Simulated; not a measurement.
in.yaml

```yaml
crystal:
  periodic: [false, false, false]
  atoms:
    - {symbol: B, position_ang: [0.000000, 0.000000, 0.000000]}
    - {symbol: O, position_ang: [0.000000, 0.000000, 1.200581]}
basis:
  gaussian: {orbitals: def2-SVP}
total_charge: 1
magnetization: {spin_polarized: true, initial_magnetization: 2}
correlation: {method: bccd_t, electrons: valence}
scf: {lower_state_search: off}
output: {forces: true}
```

```sh
$ dft run in.yaml --threads 1 --pin off --events-out ev --progress --plain --max-ram 2393MiB
```

**Question.** Roughly how long does this take on 1 thread of Arm Neoverse V1, shared host, and how much host memory?

**Answer.** 1.1 s wall and 0.15 GiB.

```
these checks for a lower state are left out or cut short: starts, cluster_reference, orbital_swaps, neighbouring_geometries, increment
272 factors; integrals over basis functions are off by at most 1.1e-3 eV
mean field evaluation 1: about -2689.9304 eV, gradient 3.0e1 eV
mean field evaluation 2: about -2689.9332 eV, gradient 3.0e1 eV
mean field evaluation 4: about -2693.9682 eV, gradient 2.2e0 eV
mean field evaluation 8: about -2694.0387 eV, gradient 2.9e-3 eV
mean field -2694.03869684 eV, -99.0040960238 hartree, gradient 3.5e-6 eV, S^2 2.003162; 0 other end points of the search recorded, 0 dependent functions left out
2 core orbitals not correlated: weight in the atoms' cores, before any rotation towards them, 1.000 or more for the frozen orbitals, at most 0.000 for the correlated occupied ones
reference -2694.03869684 eV, -99.0040960238 hartree; 5, 3 occupied and 21, 23 virtual orbitals, 272 factors
second order -4.50405808 eV of doubles, -0.00000000 eV of singles
cycle   1  -4.76635672 eV  change   -2.6e-1 eV  update   5.8e-2
cycle   2  -4.89124129 eV  change   -1.2e-1 eV  update   2.0e-2
cycle   3  -4.93834618 eV  change   -4.7e-2 eV  update   1.4e-2
cycle   4  -4.93190843 eV  change    6.4e-3 eV  update   4.1e-3
cycle   5  -4.93245542 eV  change   -5.5e-4 eV  update   1.8e-3
cycle   6  -4.93425981 eV  change   -1.8e-3 eV  update   7.5e-4
cycle   7  -4.93446381 eV  change   -2.0e-4 eV  update   2.5e-4
cycle   8  -4.93451679 eV  change   -5.3e-5 eV  update   9.9e-5
cycle   9  -4.93457133 eV  change   -5.5e-5 eV  update   4.2e-5
cycle  10  -4.93456445 eV  change    6.9e-6 eV  update   1.6e-5
cycle  11  -4.93456389 eV  change    5.6e-7 eV  update   5.9e-6
cycle  12  -4.93456135 eV  change    2.5e-6 eV  update   2.4e-6
cycle  13  -4.93456125 eV  change    1.1e-7 eV  update   1.0e-6
cycle  14  -4.93456121 eV  change    4.1e-8 eV  update   3.3e-7
perturbative correction -0.13766217 eV, -0.0050589916 hartree
the calculation of the forces begins
Total energy: -2699.11092022 eV, -99.1904967950 hartree
Atom 0 at     0.000000     0.000000     0.000000 Å, force     0.000000    -0.000000    -8.549069 eV/Å
Atom 1 at     0.000000     0.000000     1.200581 Å, force    -0.000000    -0.000000     8.549069 eV/Å
Dipole moment:    -0.000000     0.000000    -0.576963 e Å
Checks for a lower state left out: starts, cluster_reference, orbital_swaps, neighbouring_geometries, increment
```

Forces (eV/Å):
```
B    0.000  0.000 -8.549
O    0.000  0.000  8.549
```
